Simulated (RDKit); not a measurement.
Input file for RDKit: UFF on SiH4 (SMILES [SiH4]).

```python
from rdkit import Chem
from rdkit.Chem import AllChem, rdDetermineBonds

blocks = [
'''5

Si   -0.11372650    0.34635933    0.25170493
H     1.22810016    0.62145495    0.80930205
H    -0.01520119    0.24655025   -1.22423471
H    -1.03985490    1.44551966    0.60097186
H    -0.62711920   -0.93334844    0.78729461
''',
]
mol = None
for b in blocks:
    f = Chem.MolFromXYZBlock(b)
    rdDetermineBonds.DetermineBonds(f, charge=0)
    mol = f if mol is None else Chem.CombineMols(mol, f)
Chem.SanitizeMol(mol)
print(Chem.MolToSmiles(Chem.RemoveHs(mol)))
ff = AllChem.UFFGetMoleculeForceField(mol, vdwThresh=100.0, ignoreInterfragInteractions=False)
e = ff.CalcEnergy()
print(f'UFF energy {e:.6f} kcal/mol')
```

The log:

```
[SiH4]
UFF energy 0.068103 kcal/mol
```

The run finished.

Cost: very roughly 0.010 core-seconds.
